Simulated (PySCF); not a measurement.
## NMR data sheet: C₄H₈O

```yaml
Formula: C4H8O
SMILES: C=COCC
Point_group_of_the_computed_structure: Cs
Degrees_of_unsaturation: 1
Carbon_signals: 4
Proton_signals: 5
```

Molfile (atoms numbered from 1):
```
C4H8O
     RDKit          3D

 13 12  0  0  0  0  0  0  0  0999 V2000
    1.9541   -0.5177   -0.9790 C   0  0  0  0  0  0  0  0  0  0  0  0
    1.5072   -0.6709    0.2579 C   0  0  0  0  0  0  0  0  0  0  0  0
    0.3059   -0.3305    0.7736 O   0  0  0  0  0  0  0  0  0  0  0  0
   -0.6348    0.2761   -0.0921 C   0  0  0  0  0  0  0  0  0  0  0  0
   -1.8947    0.5661    0.7075 C   0  0  0  0  0  0  0  0  0  0  0  0
    2.9443   -0.8442   -1.2345 H   0  0  0  0  0  0  0  0  0  0  0  0
    1.3749   -0.0748   -1.7687 H   0  0  0  0  0  0  0  0  0  0  0  0
    2.1162   -1.1193    1.0321 H   0  0  0  0  0  0  0  0  0  0  0  0
   -0.2170    1.2072   -0.5000 H   0  0  0  0  0  0  0  0  0  0  0  0
   -0.8580   -0.3999   -0.9293 H   0  0  0  0  0  0  0  0  0  0  0  0
   -2.6388    1.0344    0.0694 H   0  0  0  0  0  0  0  0  0  0  0  0
   -1.6632    1.2318    1.5345 H   0  0  0  0  0  0  0  0  0  0  0  0
   -2.3003   -0.3577    1.1109 H   0  0  0  0  0  0  0  0  0  0  0  0
  1  2  2  0
  2  3  1  0
  3  4  1  0
  4  5  1  0
  1  6  1  0
  1  7  1  0
  2  8  1  0
  4  9  1  0
  4 10  1  0
  5 11  1  0
  5 12  1  0
  5 13  1  0
M  END
```

In vacuum, one computed conformer, equivalent nuclei averaged, non-relativistic. Coordinates at the GFN2-xTB level; NMR shieldings at PBE0/pcSseg-1/GIAO; J couplings at B3LYP/pcJ-1 (without the spin–dipole term); PySCF.

δ = σ(ref) − σ, references computed at the same level: 1H (σ = 31.72 ppm), 13C (σ = 186.93 ppm) against TMS; 17O (σ = 336.08 ppm) against H2O.

| carbon | δC, type | δH (multiplicity, J in Hz) | HMBC from (abs. J ≥ 3 Hz) | span of the C tensor (ppm) |
| --- | --- | --- | --- | --- |
| C1 | 86.7, CH2 | H6 4.12 (dd, 8.6, 4.0); H7 4.02 (dd, 15.7, 4.0) | H8 | 167 |
| C2 | 160.2, CH | 6.77 (dd, 15.7, 8.6) | H6, H7 | 187 |
| C4 | 64.5, CH2 | 3.71 (q, 7.3) | H8, H11/H12/H13 | 61 |
| C5 | 17.1, CH3 | 1.40 (t, 7.3) | – | 30 |

Other nuclei:
| atoms | nucleus | environment | δ (ppm) | σ (ppm) |
| --- | --- | --- | --- | --- |
| O3 | 17O | ether oxygen | 145.9 | 190.2 |

Selected couplings (Hz, signed; the shortest-range and largest first, 30 at most; isotopes 13C, 1H): 1J(C2,H8) 186.5, 1J(C1,H6) 170.6, 1J(C1,H7) 160.0, 1J(C4,H9) 147.0, 1J(C5,H11) 133.6, 1J(C1,C2) 87.3, 1J(C4,C5) 39.7, 2J(H6,H7) -4.0, 2J(C2,C4) -2.5, 3J(H7,H8) 15.7, 3J(H6,H8) 8.6, 3J(H9,H11) 7.3, 3J(C1,C4) 5.9, 3J(C2,C5) 5.0.

- Carbon types of the structure: 1 × CH, 2 × CH2, 1 × CH3, which accounts for all hydrogens.
- δC 160.2: alkene carbon bearing oxygen; an sp2 carbon further deshielded by the attached heteroatom.
- δC 86.7: β carbon of an enol-ether or enamine type C=C; the O or N lone pair pushes π density onto this β carbon and shields it.
- δC 64.5: sp3 CH2 bonded to O; deshielded by the electronegative neighbour.
- δC 17.1: methyl carbon; aliphatic region, no heteroatom directly attached.
- δH 3.71: hydrogen on an sp3 CH2 bonded to O; its carbon carries O, hence the downfield position.
- The protons at 4.02 and 6.77 share a coupling of 15.7 Hz (vicinal, trans across C=C).
- The protons at 4.12 and 6.77 share a coupling of 8.6 Hz (vicinal, cis across C=C).
- The protons at 3.71 and 1.40 share a coupling of 7.3 Hz (vicinal).
- The protons at 4.12 and 4.02 share a coupling of 4.0 Hz (geminal).

Splittings below 1 Hz are ignored in the labels, and close J values are merged. Unscaled 3J(H,H) at this level run about 10 % above measured values. Shifts are as computed. Against solution values, carbons near 30 ppm lie about +3 ppm off and those near 130 ppm about +5 ppm. Of 1211 compounds with measured shifts, 218 miss one by over three times the rms of a fit or turn the order of signals round; such compounds aren't used in these exercises. Experimental scales use liquid or dissolved standards, which lie at an offset from isolated H2O (liquid H2O: subtract about 36 ppm).

Wall time of the runs with 13 atoms in the input: PBE0/pcSseg-1 NMR shielding, 5.4 s; B3LYP/pcJ-1 indirect spin-spin coupling, 11 s. They ran on one thread (processor not recorded). This isn't a like-for-like benchmark.
